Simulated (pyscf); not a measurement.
Structures and frequencies: ωB97X-D3(BJ)/def2-SVP in PySCF.

`[CH]1[CH2][O]1` [doublet] + `[CH4]` → `[CH2]1[CH2][O]1` + `[CH3]` [doublet]
Surface: doublet. Broken: C–H. Formed: C–H. Give ΔE‡ and ΔE from PBE0-D3(BJ)/def2-TZVP, relative to the separated reactants.

ΔE‡ = 13.4 kcal/mol, ΔE = +2.6 kcal/mol. ωB97M-D3(BJ)/def2-TZVP gives 16.9 kcal/mol and +2.2 kcal/mol. Zero-point energy shifts the barrier by -2.1 kcal/mol. It is a hydrogen abstraction, with an imaginary mode of 1816i cm⁻¹. cyclic C₂H₃O (SMILES [CH]1CO1) [doublet] lies 42.3 kcal/mol over its isomer H₃C–C•=O (electronic energy, ωB97M-D3(BJ)/def2-TZVP). oxirane lies 26.8 kcal/mol over its isomer H₃C–CH=O (electronic energy, ωB97M-D3(BJ)/def2-TZVP). One saddle was located; it need not be the lowest between these sides. The angle at the transferred H is 172°.
